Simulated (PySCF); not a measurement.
Molecule: `C=CC(C)=O`, C4H6O.

Geometry (Å), atoms numbered from 1 in this order:
```xyz
11

C     1.4278   -0.7385   -0.3920
C     1.0440    0.4679    0.0027
C    -0.3456    0.8845    0.2963
C    -1.4287   -0.1526    0.1306
O    -0.5864    2.0154    0.6538
H     0.7371   -1.5517   -0.5394
H     2.4641   -0.9608   -0.5865
H     1.7708    1.2586    0.1389
H    -2.3915    0.2879    0.3747
H    -1.2398   -0.9960    0.7907
H    -1.4463   -0.5120   -0.8957
```

Frames of a GFN2-xTB Langevin trajectory at 600 K; GIAO PBE0/pcSseg-1 shieldings in PySCF 2.14, gas phase, non-relativistic; equivalent atoms averaged within each frame.

Referencing at the same level of theory: $^{13}$C (186.93 ppm), $^{1}$H (31.72 ppm) vs TMS; H2O for $^{17}$O (336.08 ppm). The references are static minima.

How do the shifts (ppm) fluctuate along the trajectory?

## Answers


```csv
time (fs),C3,C2,C1,C4,O5,H8,H6,H7,H9/H10/H11
optimised geometry,201.6,147.0,135.8,26.7,710.1,6.39,6.28,6.36,2.33
250,209.2,165.1,130.0,27.3,710.7,8.58,5.53,5.20,2.41
425,207.5,163.6,130.6,30.0,686.8,6.95,6.10,5.47,2.58
625,193.9,162.1,140.0,34.0,642.0,7.49,6.51,6.33,3.63
800,210.7,142.4,138.8,38.5,726.4,5.96,7.38,7.34,2.45
1000,197.3,155.3,149.9,34.9,643.2,6.59,7.43,8.23,3.01
mean of frames,203.7,157.7,137.9,32.9,681.8,7.12,6.59,6.51,2.82
standard deviation,7.6,9.3,8.1,4.3,38.5,0.99,0.82,1.27,0.52
```

5 frames give an uncertainty of the mean of about the standard deviation over 2.2 at best, since frames this close in time may not be independent; classical motion lacks zero-point vibration, and the reference would need the same averaging.

Cost: 6 timed runs behind this (PBE0/pcSseg-1 NMR shielding; inputs of 11 atoms) needed 5.9 to 16 s of wall time each (median 12 s), on one thread of Arm Neoverse N1 (where recorded). Some hosts were shared, so the times are rough.
